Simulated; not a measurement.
Born–Oppenheimer molecular dynamics of ClH4NSi (7 atoms, charge 0, multiplicity 1). It starts at the highest image of a converged band. Of that band: The profile has 2 maxima (images 3, 7) with wells between them (image 5): this band takes more than one step, which may be the mechanism or a detour left from its start path. Neighbouring images differ by up to 1.9 eV, so the band resolves the path poorly. A vibrational analysis at the climbing image gives one clearly imaginary mode, 1510i cm⁻¹: a first-order saddle point.

The calculation used an electronic-structure code, RKS PBE0-D4/def2-SVP.

```yaml
ensemble: NVE (velocity Verlet)
time_step: 0.5 fs
steps_asked: 200
starting_velocities_drawn_for: 100 K
seed: 9310
```

First frame:

```xyz
7
Properties=species:S:1:pos:R:3
Si 0.284 -0.130 -0.248
N 0.970 -0.019 1.491
H 1.250 -0.903 1.914
H 0.741 0.672 2.212
H 1.789 -0.071 0.380
H -0.260 1.266 -0.335
Cl -1.417 -1.363 -0.251
```

(1) What does the run give?

(2) What happens to the structure?

(3) How do temperature and energy run in time?

Answers

(1) The run went to its last step.

| Property | Result |
| --- | --- |
| steps done | 200 |
| time covered | 100 fs |
| mean temperature over the second half | 924 K |
| spread of the potential energy over the second half | 16.9 meV per atom |
| mean potential energy of the second half above the start | -76.3 meV per atom |

The conserved energy stayed within 0.72 meV per atom of its start (net change -0.32 meV per atom), so the integration is sound. The kinetic energy rose, since the run started high on the potential surface and went downhill. It ends in pieces (ClHSi + H3N), so much of that is their flight and rotation, not heat. A run of 0.1 ps of so small a system gives no equilibrium averages. The orbitals stay closed-shell, which can raise the energy where a bond breaks towards radicals; this wasn't checked here.

(2) Between its relaxed ends the band would form N2–H5 and break Si1–H5. These pairs go: N2–H5 1.38 → 0.99 Å, Si1–H5 1.63 → 3.26 Å. In the last frame they stand as after the step (other bonds may differ from the relaxed reactants and products). Also parted: Si1–N2 1.87 → 2.64 Å. It ends as ClHSi + H3N. Pairs count as bonded within 1.25 times the sum of covalent radii (0.12 Å more for H–H). The details hang on the random start.

(3) 
| time (fs) | T (K) | potential energy less start (eV) | conserved less start (meV/atom) |
| --- | --- | --- | --- |
| 0 | 100 | 0.000 | 0.00 |
| 5.5 | 63 | 0.024 | 0.05 |
| 11 | 541 | -0.284 | 0.17 |
| 16.5 | 1799 | -1.101 | -0.41 |
| 22 | 1671 | -1.016 | -0.11 |
| 27.5 | 1925 | -1.184 | -0.62 |
| 33 | 1547 | -0.940 | -0.61 |
| 38.5 | 1122 | -0.660 | 0.09 |
| 44 | 1180 | -0.696 | 0.36 |
| 49.5 | 974 | -0.564 | 0.12 |
| 55 | 1132 | -0.671 | -0.55 |
| 60.5 | 906 | -0.523 | -0.23 |
| 66 | 1214 | -0.723 | -0.40 |
| 71.5 | 894 | -0.516 | -0.33 |
| 77 | 977 | -0.569 | -0.24 |
| 82.5 | 525 | -0.275 | -0.12 |
| 88 | 774 | -0.436 | 0.01 |
| 93.5 | 773 | -0.435 | 0.05 |
| 99 | 1276 | -0.761 | -0.11 |

Run time: 5.3 min on 1 thread of Arm Neoverse V2 (shared host), peak memory 0.12 GiB.
